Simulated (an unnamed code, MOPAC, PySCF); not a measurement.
A series of substituents X on one scaffold: allyl-X. Isolated molecules, 0 K electronic values unless said otherwise. One relaxed conformer stands for each flexible species; it need not be the lowest. Strings in code marks are SMILES.

Quantity: vertical ionisation energy (energy after one electron is removed minus that of the parent at the parent's geometry), in eV.

Level 1: frozen-core MP2/cc-pVTZ // B3LYP-D3(BJ)/def2-TZVP (unnamed code)
Level 2: minus the HOMO energy of HF/6-31G* // B3LYP-D3(BJ)/def2-TZVP (PySCF)
Level 3: minus the HOMO energy of PBE-D3(BJ)/def2-TZVP // B3LYP-D3(BJ)/def2-TZVP (PySCF)
Level 4: minus the HOMO energy of PM7 // B3LYP-D3(BJ)/def2-TZVP (MOPAC)

```
species                                                     level 1  level 2  level 3  level 4
----------------------------------------------------------  -------  -------  -------  -------
`BCC=C`                                                        9.82     9.49     6.15     9.92
`C=CC`                                                        10.05     9.66     6.24    10.17
`C=CCS` (C–C–C–S torsion -117°, C–C–S–H torsion 57°)           9.33     9.56     5.63     8.99
`C=CC[SiH3]` (C–C–C–Si torsion 106°)                           9.67     9.43     6.11     9.86
`C=CCN`                                                        9.64     9.77     5.46     9.73
`C=CC[SeH]` (C–C–C–Se torsion -115°, C–C–Se–H torsion 57°)     8.89     9.04     5.42     8.21
```
